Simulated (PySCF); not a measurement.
Species: C4H8S.
SMILES: `CSC1CC1`

Jobs on this species (13 atoms, 48 electrons) with PySCF (density fitting). Hardware of each: Arm Neoverse V2, one thread, no GPU, shared host. Other jobs ran on the host; a repeat could differ by tens of per cent or more. Peak memory is the resident size of the whole Python process, interpreter and libraries included.

```
                                                                   level and settings                                                                     work  basis functions  SCF cycles  wall time  peak memory
                                                                        PBE0/pcSseg-1          shieldings, ring-centre shieldings, charges and field gradients              132           ?          ?            ?
PW91/pcSseg-1, start guess sap, damping 0.3 at the start, DIIS from the seventh cycle                                       shieldings, ring-centre shieldings              132           ?          ?            ?
           HSE06/def2-SVPD, energy threshold 1e-11 Eh, fitting basis def2-qzvpp-jkfit                                  1 singlet by full TDDFT, polarisability              171           ?          ?            ?
                                                                       PBE0/def2-SVPD        6 singlets by full TDDFT, 2 Tamm–Dancoff triplets, polarisability              171          12       14 s     0.72 GiB
                  KT2/Sadlej pVTZ, IEF-PCM water, level shift 0.1 Eh, start guess sap  spin–spin couplings from 12 perturbed nuclei, spin–dipole term left out              200          15       21 s     0.70 GiB
                                                        PBE/aug-cc-pVDZ, grid level 4                                       shieldings, ring-centre shieldings              191          14       39 s     0.66 GiB
                                    BHandHLYP/IGLO-II, fitting basis def2-qzvpp-jkfit              25 singlets by TDA, 2 Tamm–Dancoff triplets, polarisability              171          10       16 s     0.63 GiB
                PBE0/def2-TZVP, damping 0.3 at the start, DIIS from the seventh cycle  spin–spin couplings from 12 perturbed nuclei, spin–dipole term left out              209          11       24 s     0.79 GiB
```

Fill in the missing figures.

- PBE0/pcSseg-1; shieldings, ring-centre shieldings, charges and field gradients: 9.5 s, 0.63 GiB, 12 SCF cycles
- PW91/pcSseg-1, start guess sap, damping 0.3 at the start, DIIS from the seventh cycle; shieldings, ring-centre shieldings: 19 s, 0.57 GiB, 22 SCF cycles
- HSE06/def2-SVPD, energy threshold 1e-11 Eh, fitting basis def2-qzvpp-jkfit; 1 singlet by full TDDFT, polarisability: 19 s, 0.95 GiB, 11 SCF cycles

What do all jobs in the table cost together?

About 2.7 min; the longest takes about 24 % of that, and about 4.1 times as long as the shortest.
